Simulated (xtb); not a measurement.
xtb input:

```bash
xtb mol.xyz --gfn 2 --sp --chrg 0 --uhf 1
```
mol.xyz:
```
5

C      0.00870368     0.24236856     1.01481407
C     -0.00086318     0.31258279    -0.29157606
Cl     0.01236969    -0.93835860     2.16987396
Cl    -0.01462855    -1.09299102    -1.31673384
Cl    -0.00050837     1.83548443    -1.10840059
```

Question: What final total energy does it print?

Answer: -17.81962 Eh (GFN2-xTB).
